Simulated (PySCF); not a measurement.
Cost against size for one kind of job: PBE0-D3(BJ)/def2-SVP geometry optimisation, gas phase (PySCF); work: geometry optimisation from a GFN2-xTB start shaken at random. Hardware: an Arm Neoverse V1 with one thread (shared host). Times come from a shared host and carry two figures at best. Peak memory is the resident size of the whole Python process, interpreter and libraries included.

```
                      species (SMILES)  atoms  electrons  basis functions  SCF cycles  gradient evaluations  wall time  peak memory
                         O=S(=O)(Cl)Cl      5         66               82          47                     6          ?            ?
                              Cl/C=C/I      6         84               82          57                     8       24 s     0.36 GiB
[NH3]->[Hf](<-[NH3])([F])([F])([F])[F]     13        128              146          72                    11    2.3 min     0.56 GiB
                        FC(F)(F)P1CCC1     14         72              146          79                    13    1.9 min     0.58 GiB
               Nc1ccc([N+](=O)[O-])cc1     16         72              170         134                    18    4.4 min     0.76 GiB
                C[C@H]1CCC[CH2][GeH2]1     21         82              186          25                     4       78 s     0.80 GiB
```

Problem. Estimate the withheld figures.

Solution. `O=S(=O)(Cl)Cl`: 14 s, 0.35 GiB.

Problem. With all rows, how does the wall time grow with the number of basis functions N?

Solution. A straight line through log(time) against log(N) has slope 2.7 between N = 82 and 186, and the rows scatter about it by a factor of about 1.8 (standard error of the fit). This is a fit to these rows, whose iteration counts differ, not the method's formal scaling.

Problem. Which species took longest, and how many times the shortest run?

Solution. `Nc1ccc([N+](=O)[O-])cc1`, at 4.4 min: about 19 times the shortest (14 s).
